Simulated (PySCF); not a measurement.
A molecule has these computed properties:

- dipole moment (PBE/def2-TZVPD, PySCF; gas phase, geometry B3LYP-D3(BJ)/def2-TZVP) = 2.12 D
- mean static polarisability (r2SCAN/def2-TZVPD, PySCF; gas phase, geometry PBE0-D3(BJ)/def2-TZVP) = 20.9 bohr³
- mean static polarisability (PBE/def2-TZVPD, PySCF; gas phase, geometry B3LYP-D3(BJ)/def2-TZVP) = 22.0 bohr³
- dipole moment (r2SCAN/def2-TZVPD, PySCF; gas phase, geometry PBE0-D3(BJ)/def2-TZVP) = 2.02 D
- dipole moment (PBE0/def2-TZVPD, PySCF; gas phase, geometry B3LYP-D3(BJ)/def2-TZVP) = 2.03 D
- dipole moment (M06-2X/def2-TZVPD, PySCF; gas phase, geometry PBE0-D3(BJ)/def2-TZVP) = 2.02 D
- mean static polarisability (PBE0/def2-TZVPD, PySCF; gas phase, geometry B3LYP-D3(BJ)/def2-TZVP) = 20.5 bohr³
- mean static polarisability (M06-2X/def2-TZVPD, PySCF; gas phase, geometry PBE0-D3(BJ)/def2-TZVP) = 20.2 bohr³

Q: Which substance is it?
A) CHO2+ (SMILES O=C=[OH+])
B) C2H3O (SMILES C[C]=O, multiplicity 2)
C) C2H2Cl2+ (radical cation of trans-dichloroethylene, Cl/C=C/Cl; multiplicity 2)
D) CH3O (SMILES C[O], multiplicity 2)

A: D, CH3O (SMILES C[O], multiplicity 2). The others differ: C2H2Cl2+ (radical cation of trans-dichloroethylene, multiplicity 2) has mean static polarisability 54.6 bohr³ (PBE0/def2-TZVPD, PySCF; gas phase, geometry PBE0-D3(BJ)/def2-SVP) and mean static polarisability 55.1 bohr³ (PBE/def2-TZVPD, PySCF; gas phase, geometry r2SCAN-D4/def2-SVP); CHO2+ (SMILES O=C=[OH+]) has mean static polarisability 15.3 bohr³ (PBE/def2-TZVPD, PySCF; gas phase, geometry PBE0-D3(BJ)/def2-TZVP) and mean static polarisability 15.0 bohr³ (r2SCAN/def2-TZVPD, PySCF; gas phase, geometry B3LYP-D3(BJ)/def2-TZVP); C2H3O (SMILES C[C]=O, multiplicity 2) has mean static polarisability 32.2 bohr³ (PBE/def2-TZVPD, PySCF; gas phase, geometry PBE0-D3(BJ)/def2-TZVP) and dipole moment 2.46 D (PBE/def2-TZVPD, PySCF; gas phase, geometry PBE0-D3(BJ)/def2-TZVP).
